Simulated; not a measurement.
Program: an electronic-structure code.

Input:

```yaml
crystal:
  periodic: [false, false, false]
  atoms:
    - { symbol: B, position_ang: [0.007252, -0.00425, -0.00534] }
    - { symbol: O, position_ang: [-0.013908, -0.143419, 1.362988] }
    - { symbol: H, position_ang: [-0.817577, 0.028367, 1.890761] }
    - { symbol: H, position_ang: [1.078968, 0.228701, -0.682842] }
    - { symbol: H, position_ang: [-1.109899, -0.155903, -0.521041] }
basis:
  gaussian: { orbitals: def2-SVP }
hamiltonian:
  xc: pbe
md:
  timestep: -0.5
  n_steps: 25
  ensemble: nve
  temperature: 1000.0
  initial_velocities: maxwell_boltzmann
  seed: 519129
```

Launched with:

```bash
$ dft run input.yaml --threads 1 --pin off --max-ram 2048MiB --backend cpu --events-out ev --progress --plain --runs-dir out
```

Does this input run?

The input was rejected before any iteration.

```
Error: invalid value for `md.timestep`: must be finite and > 0; got -0.5 fs
```

Timing: the PBE/def2-SVP dynamics run behind this (5 atoms in its input) lasted 0.02 s of wall time on one thread of Arm Neoverse V2. The host was shared, so the time is rough. The program was a development build.
